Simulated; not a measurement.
## Ti3As: from a trial structure to a relaxed crystal

Theory: DFT PBE, scalar-relativistic, plane waves, PAW. Cutoff 420 eV, Γ-centred k mesh, Gaussian smearing, no spin polarisation in the final step.

Ti3As was placed on the BiF3 (D0_3) structure type (Fm-3m, No. 225), with As in place of Bi, Ti in place of F, at a guessed volume.

```xyz
4
Lattice="0.0000 3.2356 3.2356 3.2356 0.0000 3.2356 3.2356 3.2356 0.0000" Properties=species:S:1:pos:R:3 pbc="T T T"
Ti    3.2356    3.2356    3.2356
Ti    1.6178    1.6178    1.6178
Ti    4.8534    4.8534    4.8534
As    0.0000    0.0000    0.0000
```

Cell and atoms relax at zero pressure; the relaxation can't lower the symmetry of the start. After a coarse first stage the cell is made exact in the group found at 0.06 Å.

Formation energies are uncorrected and refer to the elements' standard structures at the same level.

Describe the relaxed structure.

It keeps Fm-3m (No. 225). The result has the BiF3 (D0_3) structure. Conventional cell: a = 6.308 Å. Around Ti on Wyckoff site b (1 atom of the primitive cell) lie 8 Ti at 2.73 Å and 6 As at 3.15 Å; Ti on Wyckoff site c (2 atoms of the primitive cell) is coordinated by 4 As at 2.73 Å, 4 Ti at 2.73 Å and 6 Ti at 3.15 Å; As has 8 Ti at 2.73 Å and 6 Ti at 3.15 Å.

```xyz
4
Lattice="0.0000 3.1539 3.1539 3.1539 0.0000 3.1539 3.1539 3.1539 0.0000" Properties=species:S:1:pos:R:3 pbc="T T T"
Ti    3.1539    3.1539    3.1539
Ti    1.5770    1.5770    1.5770
Ti    4.7309    4.7309    4.7309
As    0.0000    0.0000    0.0000
```

What are its volume, energy, density and gap?

The volume per atom is 15.69 Å³. The density is 5.78 g/cm³. The energy over the elements is -0.27 eV/atom and the gap on the 12×12×12 mesh is 0 eV (a metal).

The final run used a 12×12×12 mesh on its 4-atom cell and 0.10 eV smearing. For metals, differences of a few meV/atom aren't resolved. Symmetry constrained the relaxation, so the result can be a saddle point.

Cost: 3 runs of about 0.89 core-minutes in all, on Arm Neoverse V1 (shared hosts).